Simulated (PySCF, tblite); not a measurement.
# C3H2N2: bond homolysis, part 3 of 3

tblite 0.8.0 and PySCF 2.14.0. Atoms count from 0.

### Step 23. Bond homolysis: B3LYP-D3(BJ)/def2-TZVP

This step combines the energies above: geometries from PBE0-D3(BJ)/def2-SVP, zero-point and thermal terms from PBE0-D3(BJ)/def2-SVP.

What the job is given:

```
{"job": {"kind": "bd", "cap": 8, "geom": {"xc": "PBE0", "basis": "def2-SVP", "d3": "d3bj", "grid": 1}, "hess": 1, "level": {"xc": "B3LYP", "basis": "def2-TZVP", "d3": "d3bj"}}, "charge": 0, "multiplicity": 1}
N     -2.195935     0.975560    -0.014390
C     -1.219120     0.358704    -0.008365
C      0.000237    -0.447137    -0.000202
C      1.221752     0.355169    -0.021991
N      2.200179     0.969252    -0.038956
H      0.004304    -1.087101     0.897951
H     -0.005598    -1.119770    -0.874165
```

Output (the driver's rows laid out field by field):

```text
homolysis bond by bond, B3LYP-D3(BJ)/def2-TZVP // PBE0-D3(BJ)/def2-SVP

row 1
  atoms                   2 5
  elements                C H
  length                  1.1028
  fragments               formula C3HN2, charge 0, multiplicity 2, smiles N#C[CH]C#N, kept yes, pieces 1, point_group C2v, largest_spin C 0.659; formula H, charge 0, multiplicity 2, smiles [H], kept yes, pieces 1
  electronic              375.73
  zero_kelvin             340.05
  enthalpy                346.09
  free_energy             310.95

row 2
  atoms                   1 2
  elements                C C
  length                  1.4616
  fragments               formula CN, charge 0, multiplicity 2, smiles [C]#N, kept yes, pieces 1, point_group Cinfv, largest_spin C 0.845; formula C2H2N, charge 0, multiplicity 2, smiles [CH2]C#N, kept yes, pieces 1, point_group C2v, largest_spin C 0.818
  electronic              453.61
  zero_kelvin             430.53
  enthalpy                436.04
  free_energy             387.77
```

Wall time 2.6 min (1 thread of Arm Neoverse V1, shared host).

Dissociation energies (kJ/mol, gas phase, 298 K for the thermal columns):

| bond | fragments | electronic | enthalpy | free energy |
| --- | --- | --- | --- | --- |
| C2–H5 | N#C[CH]C#N + [H] | 375.7 | 346.1 | 310.9 |
| C1–C2 | [C]#N + [CH2]C#N | 453.6 | 436.0 | 387.8 |

### Step 24. Single point (C3H2N2): M06/def2-TZVP

Geometry: PBE0-D3(BJ)/def2-SVP.

What the job is given:

```
{"job": {"kind": "sp", "xc": "M06", "basis": "def2-TZVP", "grid": 2}, "charge": 0, "multiplicity": 1}
N     -2.195935     0.975560    -0.014390
C     -1.219120     0.358704    -0.008365
C      0.000237    -0.447137    -0.000202
C      1.221752     0.355169    -0.021991
N      2.200179     0.969252    -0.038956
H      0.004304    -1.087101     0.897951
H     -0.005598    -1.119770    -0.874165
```

The program printed:

```text
coarse grid: 30728 points
cycle   1  E = -224.8062649776  dE =  7.120e-01  |g| = 6.503e-01  |ddm| = 2.446e+00
cycle   2  E = -224.3004706215  dE =  5.058e-01  |g| = 1.654e+00  |ddm| = 1.910e+00
cycle   3  E = -224.9095456590  dE = -6.091e-01  |g| = 6.655e-02  |ddm| = 1.456e+00
cycle   4  E = -224.9104415390  dE = -8.959e-04  |g| = 3.299e-02  |ddm| = 1.739e-01
cycle   5  E = -224.9107081530  dE = -2.666e-04  |g| = 3.409e-03  |ddm| = 3.326e-02
cycle   6  E = -224.9107109561  dE = -2.803e-06  |g| = 6.537e-04  |ddm| = 5.421e-03
final grid: 66352 points
cycle   7  E = -224.9107399567  dE = -2.718e-06  |g| = 9.325e-04  |ddm| = 1.578e-02
cycle   8  E = -224.9107396595  dE =  2.972e-07  |g| = 1.524e-03  |ddm| = 3.310e-03
cycle   9  E = -224.9107400788  dE = -4.193e-07  |g| = 4.791e-04  |ddm| = 1.329e-03
cycle  10  E = -224.9107401280  dE = -4.916e-08  |g| = 4.380e-05  |ddm| = 2.899e-04
cycle  11  E = -224.9107401282  dE = -2.451e-10  |g| = 3.336e-05  |ddm| = 6.965e-05
converged SCF energy = -224.9107401282
```

Run time: 6.8 s. Hardware: 1 thread of Arm Neoverse V1, shared host; peak memory 0.57 GiB.

### Step 25. Single point (C3HN2 radical): M06/def2-TZVP

Geometry: PBE0-D3(BJ)/def2-SVP.

What the job is given:

```
{"job": {"kind": "sp", "xc": "M06", "basis": "def2-TZVP", "grid": 2}, "charge": 0, "multiplicity": 2}
N     -2.246425     0.916960     0.107001
C     -1.220201     0.395249    -0.085151
C      0.000199    -0.244702    -0.321118
C      1.224386     0.390944    -0.093131
N      2.253721     0.908952     0.092271
H     -0.002790    -1.273276    -0.696145
```

The program printed:

```text
coarse grid: 28256 points
cycle   1  E = -224.1785767332  dE =  7.569e-01  |g| = 4.091e-01  |ddm| = 1.753e+00
cycle   2  E = -223.7321782766  dE =  4.464e-01  |g| = 1.076e+00  |ddm| = 1.133e+00
cycle   3  E = -224.2651857947  dE = -5.330e-01  |g| = 3.829e-02  |ddm| = 8.177e-01
cycle   4  E = -224.2662654763  dE = -1.080e-03  |g| = 2.069e-02  |ddm| = 9.850e-02
cycle   5  E = -224.2665719515  dE = -3.065e-04  |g| = 7.946e-03  |ddm| = 2.556e-02
cycle   6  E = -224.2666612930  dE = -8.934e-05  |g| = 4.445e-03  |ddm| = 1.297e-02
cycle   7  E = -224.2666909867  dE = -2.969e-05  |g| = 2.079e-03  |ddm| = 7.957e-03
cycle   8  E = -224.2667005952  dE = -9.609e-06  |g| = 7.134e-04  |ddm| = 5.211e-03
final grid: 60984 points
cycle   9  E = -224.2663952314  dE = -5.706e-06  |g| = 6.583e-04  |ddm| = 7.022e-03
cycle  10  E = -224.2663957699  dE = -5.385e-07  |g| = 6.234e-04  |ddm| = 1.581e-03
cycle  11  E = -224.2663959346  dE = -1.647e-07  |g| = 4.998e-04  |ddm| = 7.103e-04
cycle  12  E = -224.2663961729  dE = -2.383e-07  |g| = 2.196e-04  |ddm| = 6.270e-04
cycle  13  E = -224.2663962439  dE = -7.099e-08  |g| = 1.326e-04  |ddm| = 4.118e-04
cycle  14  E = -224.2663962639  dE = -2.002e-08  |g| = 9.563e-05  |ddm| = 2.517e-04
cycle  15  E = -224.2663962711  dE = -7.164e-09  |g| = 2.866e-05  |ddm| = 1.490e-04
converged SCF energy = -224.2663962711
```

Wall time 15 s (1 thread of Arm Neoverse V1, shared host); peak memory 0.56 GiB.

### Step 26. Single point (H radical): M06/def2-TZVP

Geometry: atom.

What the job is given:

```
{"job": {"kind": "sp", "xc": "M06", "basis": "def2-TZVP", "grid": 2}, "charge": 0, "multiplicity": 2}
H      0.000000     0.000000     0.000000
```

The program printed:

```text
coarse grid: 2472 points
cycle   1  E = -0.4957315032  dE = -7.307e-02  |g| = 6.242e-02  |ddm| = 3.708e-01
cycle   2  E = -0.4998825227  dE = -4.151e-03  |g| = 1.778e-03  |ddm| = 1.193e-01
cycle   3  E = -0.4998880969  dE = -5.574e-06  |g| = 1.855e-04  |ddm| = 6.344e-03
final grid: 5376 points
cycle   4  E = -0.4998879375  dE = -2.410e-08  |g| = 1.736e-05  |ddm| = 3.987e-04
cycle   5  E = -0.4998879377  dE = -2.053e-10  |g| = 1.606e-06  |ddm| = 3.661e-05
converged SCF energy = -0.4998879377
```

Wall time 0.08 s (1 thread of Arm Neoverse V1, shared host).

### Step 27. Single point (CN radical): M06/def2-TZVP

Geometry: PBE0-D3(BJ)/def2-SVP.

What the job is given:

```
{"job": {"kind": "sp", "xc": "M06", "basis": "def2-TZVP", "grid": 2}, "charge": 0, "multiplicity": 2}
N     -2.197664     0.980744    -0.019032
C     -1.211865     0.356153    -0.031926
```

The program printed:

```text
coarse grid: 10304 points
cycle   1  E = -92.6509090236  dE =  1.622e-01  |g| = 2.683e-01  |ddm| = 9.326e-01
cycle   2  E = -92.3575599506  dE =  2.933e-01  |g| = 8.532e-01  |ddm| = 5.399e-01
cycle   3  E = -92.6863436316  dE = -3.288e-01  |g| = 2.352e-02  |ddm| = 4.090e-01
cycle   4  E = -92.6871942438  dE = -8.506e-04  |g| = 1.509e-02  |ddm| = 4.289e-02
cycle   5  E = -92.6877314235  dE = -5.372e-04  |g| = 1.013e-02  |ddm| = 3.399e-02
cycle   6  E = -92.6881650690  dE = -4.336e-04  |g| = 3.504e-03  |ddm| = 4.833e-02
cycle   7  E = -92.6882023725  dE = -3.730e-05  |g| = 1.433e-03  |ddm| = 1.106e-02
cycle   8  E = -92.6882111181  dE = -8.746e-06  |g| = 9.464e-04  |ddm| = 7.195e-03
final grid: 22200 points
cycle   9  E = -92.6882195460  dE = -1.130e-06  |g| = 1.542e-03  |ddm| = 2.221e-03
cycle  10  E = -92.6882132622  dE =  6.284e-06  |g| = 4.228e-03  |ddm| = 2.740e-03
cycle  11  E = -92.6882208415  dE = -7.579e-06  |g| = 1.866e-04  |ddm| = 1.861e-03
cycle  12  E = -92.6882209297  dE = -8.826e-08  |g| = 1.226e-04  |ddm| = 4.686e-04
cycle  13  E = -92.6882209540  dE = -2.426e-08  |g| = 3.298e-05  |ddm| = 2.455e-04
cycle  14  E = -92.6882209575  dE = -3.541e-09  |g| = 2.477e-05  |ddm| = 8.604e-05
converged SCF energy = -92.6882209575
```

Run time: 1.4 s. Hardware: 1 thread of Arm Neoverse V1, shared host.

### Step 28. Single point (C₂H₂N radical): M06/def2-TZVP

Geometry: PBE0-D3(BJ)/def2-SVP.

What the job is given:

```
{"job": {"kind": "sp", "xc": "M06", "basis": "def2-TZVP", "grid": 2}, "charge": 0, "multiplicity": 2}
C      0.270477    -0.651863    -0.005099
C      1.285258     0.288516    -0.027523
N      2.144507     1.085392    -0.045874
H     -0.130167    -1.001760     0.948252
H     -0.132136    -1.045533    -0.940353
```

The program printed:

```text
coarse grid: 20424 points
cycle   1  E = -132.0058573232  dE =  2.809e-01  |g| = 2.699e-01  |ddm| = 1.365e+00
cycle   2  E = -131.8591909260  dE =  1.467e-01  |g| = 6.259e-01  |ddm| = 9.156e-01
cycle   3  E = -132.0470983655  dE = -1.879e-01  |g| = 4.101e-02  |ddm| = 6.534e-01
cycle   4  E = -132.0480863490  dE = -9.880e-04  |g| = 2.233e-02  |ddm| = 9.043e-02
cycle   5  E = -132.0484335181  dE = -3.472e-04  |g| = 6.026e-03  |ddm| = 2.216e-02
cycle   6  E = -132.0484911408  dE = -5.762e-05  |g| = 2.671e-03  |ddm| = 1.066e-02
cycle   7  E = -132.0485003158  dE = -9.175e-06  |g| = 1.702e-03  |ddm| = 4.369e-03
final grid: 44152 points
cycle   8  E = -132.0483626074  dE = -4.526e-06  |g| = 1.947e-03  |ddm| = 7.675e-03
cycle   9  E = -132.0483598341  dE =  2.773e-06  |g| = 3.494e-03  |ddm| = 4.365e-03
cycle  10  E = -132.0483654464  dE = -5.612e-06  |g| = 8.438e-04  |ddm| = 2.864e-03
cycle  11  E = -132.0483658702  dE = -4.238e-07  |g| = 3.382e-04  |ddm| = 5.825e-04
cycle  12  E = -132.0483662719  dE = -4.017e-07  |g| = 8.777e-05  |ddm| = 1.284e-03
cycle  13  E = -132.0483662901  dE = -1.820e-08  |g| = 3.412e-05  |ddm| = 2.666e-04
cycle  14  E = -132.0483662914  dE = -1.326e-09  |g| = 8.398e-06  |ddm| = 7.176e-05
converged SCF energy = -132.0483662914
```

Run time: 5.7 s. Hardware: 1 thread of Arm Neoverse V1, shared host.

### Step 29. Bond homolysis: M06/def2-TZVP

This step combines the energies above: geometries from PBE0-D3(BJ)/def2-SVP, zero-point and thermal terms from PBE0-D3(BJ)/def2-SVP.

What the job is given:

```
{"job": {"kind": "bd", "cap": 8, "geom": {"xc": "PBE0", "basis": "def2-SVP", "d3": "d3bj", "grid": 1}, "hess": 1, "level": {"xc": "M06", "basis": "def2-TZVP", "grid": 2}}, "charge": 0, "multiplicity": 1}
N     -2.195935     0.975560    -0.014390
C     -1.219120     0.358704    -0.008365
C      0.000237    -0.447137    -0.000202
C      1.221752     0.355169    -0.021991
N      2.200179     0.969252    -0.038956
H      0.004304    -1.087101     0.897951
H     -0.005598    -1.119770    -0.874165
```

Output (the driver's rows laid out field by field):

```text
homolysis bond by bond, M06/def2-TZVP // PBE0-D3(BJ)/def2-SVP

row 1
  atoms                   2 5
  elements                C H
  length                  1.1028
  fragments               formula C3HN2, charge 0, multiplicity 2, smiles N#C[CH]C#N, kept yes, pieces 1, point_group C2v, largest_spin C 0.694; formula H, charge 0, multiplicity 2, smiles [H], kept yes, pieces 1
  electronic              379.27
  zero_kelvin             343.58
  enthalpy                349.63
  free_energy             314.48

row 2
  atoms                   1 2
  elements                C C
  length                  1.4616
  fragments               formula CN, charge 0, multiplicity 2, smiles [C]#N, kept yes, pieces 1, point_group Cinfv, largest_spin C 0.963; formula C2H2N, charge 0, multiplicity 2, smiles [CH2]C#N, kept yes, pieces 1, point_group C2v, largest_spin C 0.85
  electronic              457.24
  zero_kelvin             434.16
  enthalpy                439.66
  free_energy             391.39
```

It took 29 s on 1 thread of Arm Neoverse V1, shared host.

Dissociation energies (kJ/mol, gas phase, 298 K for the thermal columns):

| bond | fragments | electronic | enthalpy | free energy |
| --- | --- | --- | --- | --- |
| C2–H5 | N#C[CH]C#N + [H] | 379.3 | 349.6 | 314.5 |
| C1–C2 | [C]#N + [CH2]C#N | 457.2 | 439.7 | 391.4 |

### Step 30. Outcome

The summary covers parts 1 to 3.

| quantity | value |
| --- | --- |
| strongest single infrared mode (GFN2-xTB) | 2410 cm⁻¹, 292 km/mol |
| zero-point energy (GFN2-xTB) | 27.3 kcal/mol |
| point group | C2v |
| rotational constants (main isotopes) | 21.12, 2.93, 2.61 GHz |
| bond enthalpy (ΔH), C2–H5 (B3LYP-D3(BJ)/def2-TZVP) | 346.1 kJ/mol |
| bond enthalpy (ΔH), C1–C2 (B3LYP-D3(BJ)/def2-TZVP) | 436.0 kJ/mol |
| bond enthalpy (ΔH), C2–H5 (M06/def2-TZVP) | 349.6 kJ/mol |
| bond enthalpy (ΔH), C1–C2 (M06/def2-TZVP) | 439.7 kJ/mol |

No mode is imaginary among the 15: a minimum at this level. The strongest single mode, at 2410 cm⁻¹, is carried by C3, C1, N4, N0. Unscaled tight-binding wavenumbers are off by several per cent, some by more. Its intensities can rank the bands wrongly. Relaxing lowered the energy by 0.051 eV in 4 steps; the close pair that moved most is N0–C1, from 1.141 to 1.155 Å (PBE0/def2-SVP). At B3LYP-D3(BJ)/def2-TZVP the bond enthalpy (ΔH) runs from 346.1 kJ/mol (C2–H5) to 436.0 kJ/mol (C1–C2). At M06/def2-TZVP the bond enthalpy (ΔH) runs from 349.6 kJ/mol (C2–H5) to 439.7 kJ/mol (C1–C2).
